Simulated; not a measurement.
Consider the formal loss of a carbene: `C=COCC` → `C=COC` + `[CH2]` (triplet).

Gas-phase electronic energies from the program, PBE0-D4/def2-TZVP geometries. CBS: MP2 limit from def2 TZ/QZ plus the TZ coupled-cluster correction, frozen cores. This one scheme is used for every species. Triplets are unrestricted, without spin–orbit coupling. One conformer a species, not always the lowest.

```json
{"species": "`C=COCC`", "SCS-MP2/def2-TZVPP energy (Eh)": "-231.96285"}
{"species": "`C=COC`", "SCS-MP2/def2-TZVPP energy (Eh)": "-192.73508"}
{"species": "`[CH2]` (triplet)", "SCS-MP2/def2-TZVPP energy (Eh)": "-39.05647"}
```

(1) Work out ΔE.

Largest T1 diagnostic among the species: 0.012.

## Answers

(1) ΔE = (-192.73508) + (-39.05647) − (-231.96285) = 0.17130 Eh = +449.7 kJ/mol. CCSD(T)/CBS gives +448.2 kJ/mol.

Leaving LDA and LC-ωPBE aside and taking each functional with its dispersion term where it has one, the values, not all of them listed here, spread over 36.6 kJ/mol, from r2SCAN0-D4 to ωB97X-V. LDA lies +74.8 kJ/mol from PBE without D4. In def2-TZVPP, CCSD(T) changes the Hartree–Fock value by +134.7 kJ/mol (the triples alone add +10.9 kJ/mol) and MP2 changes it by +147.2 kJ/mol.

Wall-clock times of runs on species here (3 to 13 atoms): LC-wPBE/def2-TZVPP single point, 0.55 s on 2 threads; PBE0-D4/def2-TZVP vibrational analysis (3 runs), 1.9 s to 2.7 min each on 2 to 4 threads. They ran on AMD EPYC 7R13 or Arm Neoverse V1 (where recorded). Some hosts were shared with other jobs. The program was a development build.
